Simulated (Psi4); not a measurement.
**UMP2/6-31G(d,p) (density fitting, density fitting for correlation, Cartesian functions) run of N2H3 (SMILES [NH]N)**

What is the vertical doublet–quartet gap of N2H3 at UMP2/6-31G** (density fitting, density fitting for correlation, Cartesian functions)? 

The results are computed with Psi4 1.11.

1 further run of the same task is left out (set aside as unsound or not needed).

**1. The system as given**

N2H3 has 5 atoms, charge 0, and is taken as a doublet. As SMILES, `[NH]N`. Geometry: relaxed at GFN2-xTB. This is one conformer, not always the lowest.

Bond lengths: N1–N2 1.335 Å, N1–H3 1.020 Å, N2–H4 1.011 Å, N2–H5 1.017 Å. Angles: N1–N2–H4 112.8°, N1–N2–H5 121.7°, N2–N1–H3 109.8°, H4–N2–H5 116.1°.

**2. The energy at UMP2/6-31G(d,p) (density fitting, density fitting for correlation, Cartesian functions)**

Input file h3n2.xyz:

```xyz
5
H3N2
N     -0.174970    -0.805480     0.447260
N     -0.126270     0.251970    -0.365880
H      0.751750    -0.989150     0.831090
H     -1.043070     0.577800    -0.638700
H      0.592550     0.964850    -0.273770
```

Input file run.py:

```python
import psi4

psi4.set_memory(1600000000)
psi4.set_num_threads(1)
psi4.core.set_output_file('h3n2.out', False)

with open('h3n2.xyz') as f:
    atoms = ''.join(f.readlines()[2:])
molecule = psi4.geometry('0 2\n' + atoms + 'no_reorient\nno_com')

psi4.set_options({
    'basis': '6-31G**',
    'reference': 'uhf',
    'scf_type': 'df',
    'mp2_type': 'df',
})

E = psi4.energy('mp2')
print(f'mp2 energy: {E:.10f} Eh')
```

On the command line:

```sh
python run.py
```

h3n2.out:

```text
[...]
  Running in c1 symmetry.
[...]
  Nuclear repulsion =   36.700927742292535
[...]
  Multiplicity = 2
[...]
  Nalpha       = 9
  Nbeta        = 8
[...]
    Number of basis functions: 45
[...]
   @DF-UHF iter   1:  -110.50851586271391   -5.87863e-01   7.22405e-03 ADIIS/DIIS
[...]
   @DF-UHF iter  17:  -110.57912814102762   -1.80478e-12   6.50052e-09 DIIS
[...]
   @S^2 Observed:                7.617815523E-01
[...]
    Orbital Energies [Eh]
    ---------------------
    Alpha Occupied:
       1A    -15.598604     2A    -15.585070     3A     -1.304740
       4A     -0.999741     5A     -0.728079     6A     -0.641243
       7A     -0.590314     8A     -0.459126     9A     -0.346637
    Alpha Virtual:
      10A      0.216562    11A      0.258552    12A      0.308903
      13A      0.493307    14A      0.869454    15A      0.901370
      16A      0.913422    17A      0.950537    18A      0.957623
      19A      0.999342    20A      1.125165    21A      1.152339
      22A      1.179767    23A      1.216387    24A      1.463740
      25A      1.655413    26A      1.673151    27A      1.836108
[...]
  @DF-UHF Final Energy:  -110.57912814102762
   => Energetics <=
    Nuclear Repulsion Energy =             36.7009277422925351
    One-Electron Energy =                -222.7715997472873539
    Two-Electron Energy =                  75.4915438639672089
    Total Energy =                       -110.5791281410276241
  UHF NO Occupations:
  HONO-2 :    7  A 1.9977111
  HONO-1 :    8  A 1.9972713
[...]
 Multipole Moments:
 ------------------------------------------------------------------------------------
     Multipole            Electronic (a.u.)      Nuclear  (a.u.)        Total (a.u.)
 ------------------------------------------------------------------------------------
 L = 1.  Multiply by 2.5417464519 to convert [e a0] to [Debye]
 Dipole X            :          3.9046185           -3.4155855            0.4890331
 Dipole Y            :          7.1016842           -6.2759127            0.8257715
 Dipole Z            :         -0.9418498            0.9227155           -0.0191344
 Magnitude           :                                                    0.9599052
[...]
```

Standard output:

```text
mp2 energy: -110.9063763091 Eh
```

Run time: 1.2 s. Hardware: 1 thread of Intel Xeon 6975P-C (Granite Rapids), shared host; peak memory 0.19 GiB.

**3. The quartet, same level**

Input file h3n2.in:

```
memory 1600 MB

molecule geom {
  0 4
  N
  N 1 1.334829
  H 1 1.01974 2 109.80515
  H 2 1.010504 1 112.75583 3 -169.52252
  H 2 1.016555 4 116.09664 1 -147.2232
  no_reorient
  no_com
}

set reference uhf
set scf_type df
set mp2_type df

energy_value, wavefunction = energy("mp2/6-31G**", return_wfn=True)
```

On the command line:

```sh
psi4 -n 1 h3n2.in h3n2.out
```

h3n2.out:

```text
[...]
  Running in c1 symmetry.
[...]
  Nuclear repulsion =   36.700931465512248
[...]
  Multiplicity = 4
[...]
  Nalpha       = 10
  Nbeta        = 7
[...]
    Number of basis functions: 45
[...]
   @DF-UHF iter   1:  -110.23748329358315   -3.16830e-01   5.85250e-03 ADIIS/DIIS
[...]
   @DF-UHF iter  28:  -110.29757779011346   -6.06803e-12   9.84541e-09 DIIS
[...]
   @S^2 Observed:                3.770453390E+00
[...]
    Orbital Energies [Eh]
    ---------------------
    Alpha Occupied:
       1A    -15.713950     2A    -15.684999     3A     -1.421459
       4A     -1.113558     5A     -0.822842     6A     -0.746102
       7A     -0.704095     8A     -0.618657     9A     -0.462107
      10A     -0.082729
    Alpha Virtual:
      11A      0.195606    12A      0.247683    13A      0.399844
      14A      0.794046    15A      0.798872    16A      0.812670
      17A      0.858863    18A      0.882603    19A      0.943222
      20A      1.062957    21A      1.071315    22A      1.106719
      23A      1.145591    24A      1.398110    25A      1.568553
[...]
  @DF-UHF Final Energy:  -110.29757779011346
   => Energetics <=
    Nuclear Repulsion Energy =             36.7009314655122481
    One-Electron Energy =                -221.1705843541446370
    Two-Electron Energy =                  74.1720750985189312
    Total Energy =                       -110.2975777901134649
  UHF NO Occupations:
  HONO-2 :    8  A 1.0000000
  HONO-1 :    9  A 1.0000000
[...]
 Multipole Moments:
 ------------------------------------------------------------------------------------
     Multipole            Electronic (a.u.)      Nuclear  (a.u.)        Total (a.u.)
 ------------------------------------------------------------------------------------
 L = 1.  Multiply by 2.5417464519 to convert [e a0] to [Debye]
 Dipole X            :         -0.8298954            0.4455518           -0.3843436
 Dipole Y            :         -1.0582269            0.7027971           -0.3554298
 Dipole Z            :         -1.9088694            1.0558840           -0.8529853
 Magnitude           :                                                    1.0008168
[...]
```

Wall time 1.3 s (1 thread of Intel Xeon 6975P-C (Granite Rapids), shared host); peak memory 0.19 GiB.

**4. What came out**

Level: UMP2/6-31G** (density fitting, density fitting for correlation, Cartesian functions).

```
                                                           quantity          value
                                              doublet: total energy  -110.90638 Eh
doublet: HOMO energy (Hartree–Fock orbitals) (highest over α and β)       -9.43 eV
 doublet: LUMO energy (Hartree–Fock orbitals) (lowest over α and β)        5.27 eV
                                        doublet: correlation energy     -327.2 mEh
                         doublet: ⟨S²⟩ of the reference determinant          0.762
                                              quartet: total energy  -110.60519 Eh
quartet: HOMO energy (Hartree–Fock orbitals) (highest over α and β)       -2.25 eV
 quartet: LUMO energy (Hartree–Fock orbitals) (lowest over α and β)       -0.33 eV
                                        quartet: correlation energy     -307.6 mEh
                         quartet: ⟨S²⟩ of the reference determinant          3.770
                   vertical energy of the quartet above the doublet       8.196 eV
```

What this shows: At this shape the quartet lies 8.20 eV (189 kcal/mol) above the doublet.
